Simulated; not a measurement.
Gas-phase electronic energies from the program, PBE0-D4/def2-TZVP geometries. CCSD(T)/CBS adds triple-zeta CCSD(T) − MP2 to the extrapolated MP2 energy (def2 sets, frozen cores). This one scheme is used for every species. DFT in def2-TZVPP. Each species was taken in one conformer, which may not be the lowest.

`CC(=S)C(=N)F` + H₂O → `N=C(O)F` + `CC=S`  (formal hydrolysis of a C–C bond)

```
             level  ΔE (kcal/mol)  difference from CCSD(T)/CBS
       LDA (SPW92)           -0.5                         -3.2
           PBE0-D4           -0.5                         -3.2
      CAM-B3LYP-D4           -1.1                         -3.8
              BLYP           -1.9                         -4.6
           r2SCANh           -1.3                         -4.0
         CAM-B3LYP           -2.5                         -5.2
       HF/def2-SVP           -7.7                        -10.4
  CCSD(T)/def2-SVP           -1.1                         -3.8
CCSD(T)/def2-TZVPP            1.4                         -1.3
      HF/CBS(def2)           -6.3                         -9.0
       CCSD(T)/CBS            2.7                            0
```

Largest T1 diagnostic among the species: 0.016.

From BLYP to BHLYP (50 % exact exchange), in def2-TZVPP and without D4, ΔE moves by −1.1 kcal/mol. At CCSD(T), def2-SVP lies −3.9 kcal/mol from the extrapolated value and def2-TZVPP −1.3 kcal/mol.

CCSD(T)/CBS has its own doubt, a few kJ/mol and more with outer-core shells, so smaller differences from it don't rank the levels.

Wall-clock times of runs on species here (3 to 10 atoms): PBE0-D4/def2-TZVPP single point (4 runs), 0.2 to 2.6 s each; CAM-B3LYP-D4/def2-TZVPP single point (4 runs), 0.25 to 3 s each; PBE0-D4/def2-TZVP relaxation (4 runs), 0.8 to 29 s each; PBE0-D4/def2-TZVP vibrational analysis (4 runs), 0.8 s to 2.1 min each. They ran on 2 to 4 threads of various AMD EPYC and Arm Neoverse processors (where recorded). Some hosts were shared, and the program was a development build.
